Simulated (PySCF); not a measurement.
CH3S, SMILES C[S] (connectivity only; charge and spin as stated), charge -1, multiplicity 1. Atoms are numbered in the order given.

```xyz
5

C      0.0000     0.0000    -1.1160
S      0.0000     0.0000     0.7044
H     -0.8824     0.5095    -1.5248
H      0.8824     0.5095    -1.5248
H      0.0000    -1.0189    -1.5248
```
Charge -1, spin multiplicity 1.

Coordinates come from a PBE0-D3(BJ)/def2-TZVPD optimisation. The multiplicity is an assumed one; other spin states were not compared. The isomer is the one that the SMILES or the coordinates give; other isomers of the formula were not compared.

Method: HF/def2-TZVPD (PySCF).

Mulliken values depend strongly on the basis, most of all with diffuse functions as here. ESP charges are fitted to the potential on shells at 1.4 to 2.0 van der Waals radii. Atomic charges (e):

```csv
atom,Mulliken,IAO,ESP fit,meta-Löwdin
C1,-0.17,-0.43,0.15,-0.34
S2,-0.90,-0.83,-1.05,-0.84
H3,0.03,0.09,-0.03,0.06
H4,0.03,0.09,-0.03,0.06
H5,0.03,0.09,-0.04,0.06
```
